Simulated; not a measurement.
**Nudged elastic band run: C2H4OS**

The input (input.yaml):

```yaml
crystal:
  periodic: [false, false, false]
  atoms:
    - { symbol: C, position_ang: [-0.49895, 1.061627, -0.173596] }
    - { symbol: S, position_ang: [0.487607, 0.190812, 1.062042] }
    - { symbol: C, position_ang: [0.678269, -1.353495, 0.248236] }
    - { symbol: O, position_ang: [0.23416, -1.630629, -0.819876] }
    - { symbol: H, position_ang: [0.050285, 1.1365, -1.111739] }
    - { symbol: H, position_ang: [-0.694956, 2.057388, 0.223798] }
    - { symbol: H, position_ang: [-1.438633, 0.537175, -0.344731] }
    - { symbol: H, position_ang: [1.274518, -2.056579, 0.860166] }
basis:
  gaussian: { orbitals: def2-SVP }
hamiltonian:
  xc: { name: BHLYP }
neb:
  order_check: false
  images: 5
  f_tol: 0.05
  max_iterations: 60
  final_atoms:
    - { symbol: C, position_ang: [-0.48843993, 1.06318143, -0.15210112] }
    - { symbol: S, position_ang: [0.49918283, 0.16573663, 1.07005663] }
    - { symbol: C, position_ang: [0.68555404, -1.38269612, 0.23932342] }
    - { symbol: O, position_ang: [1.2824642, -2.30343119, 0.6869784] }
    - { symbol: H, position_ang: [0.04962481, 1.17811454, -1.0941509] }
    - { symbol: H, position_ang: [-0.66952416, 2.05309736, 0.26714686] }
    - { symbol: H, position_ang: [-1.45028799, 0.57739516, -0.32212534] }
    - { symbol: H, position_ang: [0.18372621, -1.40859882, -0.75082795] }
  initial_path:
    images:
      - { positions_ang: [[-0.49895, 1.061627, -0.173596], [0.487607, 0.190812, 1.062042], [0.678269, -1.353495, 0.248236], [0.23416, -1.630629, -0.819876], [0.050285, 1.1365, -1.111739], [-0.694956, 2.057388, 0.223798], [-1.438633, 0.537175, -0.344731], [1.274518, -2.056579, 0.860166]] }
      - { positions_ang: [[-0.49748449, 1.04384447, -0.14940668], [0.60567368, 0.23177476, 0.97084593], [0.69867984, -1.33872376, 0.2083846], [0.60964085, -1.65815224, -0.80769031], [-0.09323157, 1.09364197, -1.13952894], [-0.68004823, 2.07637765, 0.21495648], [-1.44209894, 0.53567088, -0.18451653], [0.89116886, -2.04163473, 0.83125545]] }
      - { positions_ang: [[-0.49601898, 1.02606195, -0.12521736], [0.72374035, 0.27273752, 0.87964986], [0.71909068, -1.32395253, 0.16853319], [0.98512171, -1.68567547, -0.79550462], [-0.23674813, 1.05078393, -1.16731888], [-0.66514047, 2.0953673, 0.20611497], [-1.44556489, 0.53416676, -0.02430207], [0.50781972, -2.02669046, 0.80234491]] }
      - { positions_ang: [[-0.49455346, 1.00827942, -0.10102804], [0.84180703, 0.31370029, 0.78845378], [0.73950151, -1.30918129, 0.12868179], [1.36060256, -1.71319871, -0.78331893], [-0.3802647, 1.0079259, -1.19510882], [-0.6502327, 2.11435695, 0.19727345], [-1.44903083, 0.53266263, 0.1359124], [0.12447058, -2.01174619, 0.77343436]] }
      - { positions_ang: [[-0.49251562, 1.02658009, -0.1180524], [0.72759896, 0.26437907, 0.8823214], [0.72151902, -1.33368623, 0.16556233], [1.33455644, -1.90994287, -0.29321982], [-0.23696819, 1.06465545, -1.16145618], [-0.65666319, 2.09393709, 0.22056459], [-1.44944988, 0.54757348, -0.01676685], [0.14422246, -1.81069707, 0.26534693]] }
      - { positions_ang: [[-0.49047778, 1.04488076, -0.13507676], [0.61339089, 0.21505785, 0.97618901], [0.70353653, -1.35819117, 0.20244288], [1.30851032, -2.10668703, 0.19687929], [-0.09367169, 1.12138499, -1.12780354], [-0.66309367, 2.07351722, 0.24385573], [-1.44986894, 0.56248432, -0.16944609], [0.16397434, -1.60964794, -0.24274051]] }
      - { positions_ang: [[-0.48843993, 1.06318143, -0.15210112], [0.49918283, 0.16573663, 1.07005663], [0.68555404, -1.38269612, 0.23932342], [1.2824642, -2.30343119, 0.6869784], [0.04962481, 1.17811454, -1.0941509], [-0.66952416, 2.05309736, 0.26714686], [-1.45028799, 0.57739516, -0.32212534], [0.18372621, -1.40859882, -0.75082795]] }
```

Run as:

```bash
$ dft run input.yaml --threads 1 --pin off --max-ram 2048MiB --backend cpu --events-out ev --progress --plain --runs-dir out
```

Output, in part (warnings, iteration lines, the closing report on the highest movable image, with atoms numbered from 0):

```
NEB end point (image 0): max|allowed force component| = 3.709e-3 eV/Å (the criterion of neb.relax_end_points is 1.000e-2)
NEB end point (image 6): max|allowed force component| = 1.370e-2 eV/Å (the criterion of neb.relax_end_points is 1.000e-2)
NEB iter   1: max|band force component| = 4.358e1 eV/Å  barrier→ = 10.8976 eV  barrier← = 10.7339 eV  Δτ_max = 0.2000 Å  (198 SCF iters)
NEB iter   2: max|band force component| = 2.916e1 eV/Å  barrier→ = 6.1162 eV  barrier← = 5.9525 eV  Δτ_max = 0.1939 Å  (181 SCF iters)
NEB iter   3: max|band force component| = 1.104e1 eV/Å  barrier→ = 2.2518 eV  barrier← = 2.0880 eV  Δτ_max = 0.1771 Å  (184 SCF iters)
NEB iter   4: max|band force component| = 4.630e0 eV/Å  barrier→ = 1.1181 eV  barrier← = 0.9543 eV  Δτ_max = 0.0757 Å  (170 SCF iters)
NEB iter   5: max|band force component| = 2.117e0 eV/Å  barrier→ = 0.6780 eV  barrier← = 0.5143 eV  Δτ_max = 0.1033 Å  (173 SCF iters)
NEB iter   6: max|band force component| = 2.752e0 eV/Å  barrier→ = 0.5907 eV  barrier← = 0.4270 eV  Δτ_max = 0.0528 Å  (169 SCF iters)
NEB iter   7: max|band force component| = 1.968e0 eV/Å  barrier→ = 0.5909 eV  barrier← = 0.4272 eV  Δτ_max = 0.0313 Å  (169 SCF iters)
NEB iter   8: max|band force component| = 8.565e-1 eV/Å  barrier→ = 0.5949 eV  barrier← = 0.4312 eV  Δτ_max = 0.0316 Å  (159 SCF iters)
NEB iter   9: max|band force component| = 3.588e-1 eV/Å  barrier→ = 0.5935 eV  barrier← = 0.4298 eV  CI = image 3  Δτ_max = 0.0528 Å  (166 SCF iters)
NEB iter  10: max|band force component| = 4.967e-1 eV/Å  barrier→ = 0.5956 eV  barrier← = 0.4319 eV  CI = image 3  Δτ_max = 0.0241 Å  (171 SCF iters)
NEB iter  11: max|band force component| = 2.303e-1 eV/Å  barrier→ = 0.5954 eV  barrier← = 0.4316 eV  CI = image 3  Δτ_max = 0.0220 Å  (150 SCF iters)
NEB iter  12: max|band force component| = 3.945e-1 eV/Å  barrier→ = 0.5954 eV  barrier← = 0.4317 eV  CI = image 3  Δτ_max = 0.0110 Å  (159 SCF iters)
NEB iter  13: max|band force component| = 1.677e-1 eV/Å  barrier→ = 0.5954 eV  barrier← = 0.4317 eV  CI = image 3  Δτ_max = 0.0096 Å  (152 SCF iters)
NEB iter  14: max|band force component| = 6.110e-2 eV/Å  barrier→ = 0.5954 eV  barrier← = 0.4317 eV  CI = image 3  Δτ_max = 0.0028 Å  (132 SCF iters)
NEB iter  15: max|band force component| = 3.761e-2 eV/Å  barrier→ = 0.5954 eV  barrier← = 0.4317 eV  CI = image 3  Δτ_max = 0.0000 Å  (277 SCF iters)
Total energy: -15011.71057709 eV, -551.6701884052 hartree
Atom 0 at    -0.538293     1.039776    -0.112837 Å, force    -0.000596     0.000710    -0.000675 eV/Å
Atom 1 at     0.867847     0.355004     0.814469 Å, force     0.000382    -0.000304    -0.000446 eV/Å
Atom 2 at     0.762631    -1.339469     0.157690 Å, force     0.000629    -0.002071    -0.000026 eV/Å
Atom 3 at     1.320907    -1.705149    -0.816432 Å, force     0.000019     0.001128     0.000089 eV/Å
Atom 4 at    -0.349898     0.999680    -1.186018 Å, force     0.000167    -0.000115     0.000220 eV/Å
Atom 5 at    -0.625233     2.081696     0.196868 Å, force    -0.000148    -0.000126     0.000416 eV/Å
Atom 6 at    -1.469745     0.524147     0.128479 Å, force     0.000119    -0.000144    -0.000015 eV/Å
Atom 7 at     0.124084    -2.012885     0.762082 Å, force    -0.000571     0.000921     0.000437 eV/Å
Dipole moment:    -0.470978     0.130848     0.150878 e Å
```

It converged. A vibrational analysis at the climbing image gives one clearly imaginary mode, 210i cm⁻¹: a first-order saddle point.

Final band (atoms are numbered from 1 in the order of the input):

```tsv
image	path coordinate (Å)	energy (kJ/mol)	dihedral C1–S2–C3–O4 (°)
0	0.00	0.0	0
1	0.70	6.8	18
2	1.39	39.9	53
3	2.09	57.4	90
4	2.81	42.5	126
5	3.53	20.3	160
6	4.25	15.8	-180
```

Time of the run: 3.9 min on 1 thread of Intel(R) Xeon(R) Platinum 8259CL CPU @ 2.50GHz (Skylake/Cascade Lake) (shared host), peak memory 0.17 GiB.
